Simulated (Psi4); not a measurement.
# [NH2]− (SMILES [NH2-]) at M06-L/aug-cc-pVTZ

What is the energy change on altering one bond length of [NH2]− at M06-L/aug-cc-pVTZ? 

The calculation is run with Psi4 1.11.

1 further run of the same task is left out (it didn't finish).

## Step 1: The molecule

[NH2]−: 3 atoms, total charge -1, spin state singlet. SMILES: `[NH2-]`. The shape is that of a PBE0-D4/def2-TZVPD optimisation.

Bond lengths: N1–H2 1.027 Å, N1–H3 1.027 Å. Angles: H2–N1–H3 101.8°.

## Step 2: The energy at M06-L/aug-cc-pVTZ

Input file input.json:

```json
{
 "schema_name": "qcschema_input",
 "schema_version": 1,
 "molecule": {
  "schema_name": "qcschema_molecule",
  "schema_version": 2,
  "symbols": ["N", "H", "H"],
  "geometry": [0.64666428, -0.3836144, 0.3187968, 0.23716063, 1.51404857, 0.29479728, -0.88382491, -1.13043417, -0.61359407],
  "molecular_charge": -1,
  "molecular_multiplicity": 1,
  "fix_symmetry": "c1"
 },
 "driver": "energy",
 "model": {
  "method": "m06-l",
  "basis": "aug-cc-pVTZ"
 },
 "keywords": {
  "puream": true,
  "e_convergence": 1e-09,
  "d_convergence": 1e-08,
  "scf_type": "pk",
  "dft_radial_points": 99,
  "dft_spherical_points": 590,
  "scf_properties": ["WIBERG_LOWDIN_INDICES", "QUADRUPOLE", "MAYER_INDICES"]
 }
}
```

Launch:

```sh
psi4 --qcschema input.json -n 1 --memory 1600MB
```

stdout:

```text
[...]
  Running in c1 symmetry.
[...]
  Nuclear repulsion =    7.542852420928845
[...]
  Multiplicity = 1
[...]
  Nalpha       = 5
  Nbeta        = 5
[...]
    Number of basis functions: 92
[...]
   @RKS iter   1:   -55.39913220840427    1.87075e-02   1.13829e-02 ADIIS/DIIS
[...]
   @RKS iter  14:   -55.90932080199698   -1.53477e-12   1.82491e-09 DIIS
[...]
    Orbital Energies [Eh]
    ---------------------
    Doubly Occupied:
       1A    -13.852086     2A     -0.470528     3A     -0.112361
       4A      0.022509     5A      0.093846
[...]
  @RKS Final Energy:   -55.90932080199698
   => Energetics <=
    Nuclear Repulsion Energy =              7.5428524209288454
    One-Electron Energy =                 -93.2136334073163795
    Two-Electron Energy =                  37.5364982607847111
    DFT Exchange-Correlation Energy =      -7.7750380763941473
    Empirical Dispersion Energy =           0.0000000000000000
    VV10 Nonlocal Energy =                  0.0000000000000000
    Total Energy =                        -55.9093208019969765
[...]
 Multipole Moments:
 ------------------------------------------------------------------------------------
     Multipole            Electronic (a.u.)      Nuclear  (a.u.)        Total (a.u.)
 ------------------------------------------------------------------------------------
 L = 1.  Multiply by 2.5417464519 to convert [e a0] to [Debye]
 Dipole X            :          0.4960379           -0.9370214           -0.4409835
 Dipole Y            :         -0.2654126            0.5013879            0.2359753
 Dipole Z            :         -0.0000000           -0.0000000           -0.0000000
 Magnitude           :                                                    0.5001508
 L = 2.  Multiply by 1.3450342976 to convert [e a0^2] to [Debye ang]
 Quadrupole XX       :        -11.6114203            2.9223811           -8.6890392
 Quadrupole XY       :         -0.1915307            0.8643072            0.6727765
[...]
```

The result, in JSON:

```text
{
 "driver": "energy",
 "model": {
  "method": "m06-l",
  "basis": "aug-cc-pVTZ"
 },
 "success": true,
 "return_result": -55.90932080199698,
 "properties": {
  "calcinfo_nbasis": 92,
  "calcinfo_nmo": 92,
  "calcinfo_nalpha": 5,
  "calcinfo_nbeta": 5,
  "calcinfo_natom": 3,
  "nuclear_repulsion_energy": 7.5428524209288454,
  "return_energy": -55.90932080199698,
  "scf_one_electron_energy": -93.21363340731638,
  "scf_two_electron_energy": 37.53649826078471,
  "scf_xc_energy": -7.775038076394147,
  "scf_dipole_moment": [-0.4409834895653481, 0.23597532559913215, -2.2213265349792758e-14],
  "scf_total_energy": -55.90932080199698,
  "scf_iterations": 14
 }
}
```

It took 51 s on 1 thread of Intel Xeon at 2.50GHz (Skylake/Cascade Lake), shared host; peak memory 0.93 GiB.

## Step 3: The distorted shape: energy and gradient at M06-L/aug-cc-pVTZ

Input file h2n.xyz:

```xyz
3
H2N
N      0.374704    -0.353627     0.170605
H      0.125500     0.801200     0.156000
H     -0.435196    -0.748827    -0.322795
```

Input file run.py:

```python
import numpy as np
from ase.calculators.psi4 import Psi4
from ase.io import read

mol = read('h2n.xyz')
calc = Psi4(atoms=mol, method='m06-l', basis='aug-cc-pVTZ', memory='1600MB', num_threads=1, charge=-1, multiplicity=1, label='psi4-calc', reference='rks')
calc.psi4.set_options({'puream': True, 'e_convergence': 1e-09, 'd_convergence': 1e-08, 'scf_type': 'pk', 'dft_radial_points': 99, 'dft_spherical_points': 590})
mol.calc = calc

forces = mol.get_forces()
print(f'energy: {mol.get_potential_energy():.6f} eV')
print('forces / eV A^-1')
print(np.round(forces, 5))
```

Launch:

```sh
python run.py
```

psi4-calc.dat:

```text
[...]
  Running in c1 symmetry.
[...]
  Nuclear repulsion =    7.048926975365095
[...]
  Multiplicity = 1
[...]
  Nalpha       = 5
  Nbeta        = 5
[...]
    Number of basis functions: 92
[...]
   @RKS iter   1:   -55.38719883995437   -5.27016e-03   1.12765e-02 ADIIS/DIIS
[...]
   @RKS iter  15:   -55.89678565390079   -1.48503e-12   3.33201e-09 DIIS
[...]
    Orbital Energies [Eh]
    ---------------------
    Doubly Occupied:
       1A    -13.870932     2A     -0.453834     3A     -0.099954
       4A      0.017555     5A      0.092575
[...]
  @RKS Final Energy:   -55.89678565390079
   => Energetics <=
    Nuclear Repulsion Energy =              7.0489269753650952
    One-Electron Energy =                 -92.2458036322314143
    Two-Electron Energy =                  37.0175375148783843
    DFT Exchange-Correlation Energy =      -7.7174465119128470
    Empirical Dispersion Energy =           0.0000000000000000
    VV10 Nonlocal Energy =                  0.0000000000000000
    Total Energy =                        -55.8967856539007855
[...]
 Multipole Moments:
 ------------------------------------------------------------------------------------
     Multipole            Electronic (a.u.)      Nuclear  (a.u.)        Total (a.u.)
 ------------------------------------------------------------------------------------
 L = 1.  Multiply by 2.5417464519 to convert [e a0] to [Debye]
 Dipole X            :          0.5295623           -0.8681365           -0.3385743
 Dipole Y            :         -0.5190789            0.6226584            0.1035795
 Dipole Z            :          0.2390376           -0.4164064           -0.1773689
 Magnitude           :                                                    0.3960062
[...]
  -Total Gradient:
     Atom            X                  Y                   Z
    ------   -----------------  -----------------  -----------------
       1        0.008797303588    -0.067461969867    -0.002354032642
       2       -0.011604627389     0.071558570285     0.001231411096
       3        0.002811343071    -0.004101966242     0.001124282488
[...]
```

The script printed:

```text
energy: -1521.029012 eV
forces / eV A^-1
[[-0.45238  3.46903  0.12105]
 [ 0.59673 -3.67969 -0.06332]
 [-0.14457  0.21093 -0.05781]]
```

Run time: 75 s. Hardware: 1 thread of Intel Xeon at 2.50GHz (Skylake/Cascade Lake), shared host; peak memory 0.95 GiB.

## Step 4: What came out

Level: M06-L/aug-cc-pVTZ.

| quantity | value |
| --- | --- |
| first shape: total energy | -55.90932 Eh |
| first shape: HOMO energy | 2.55 eV |
| first shape: LUMO energy | 3.74 eV |
| first shape: HOMO–LUMO gap (to an unbound level, set by the basis) | 1.19 eV |
| distorted shape: total energy | -55.89679 Eh |
| distorted shape: HOMO energy | 2.52 eV |
| distorted shape: LUMO energy | 3.72 eV |
| distorted shape: HOMO–LUMO gap (to an unbound level, set by the basis) | 1.20 eV |
| distorted shape: largest force on an atom | 3.728 eV/Å |
| energy change with the N1–H2 bond stretched from 1.027 to 1.181 Å | 0.341 eV |

With the N1–H2 bond stretched from 1.027 to 1.181 Å the energy rises by 0.34 eV (7.9 kcal/mol). The first shape isn't relaxed at this level, so the change isn't measured from a minimum. The HOMO (first shape) lies at positive energy, 2.55 eV, as semi-local functionals often give for anions; only total energies tell whether the electron is bound. The HOMO (distorted shape) lies at positive energy, 2.52 eV, as semi-local functionals often give for anions; only total energies tell whether the electron is bound.
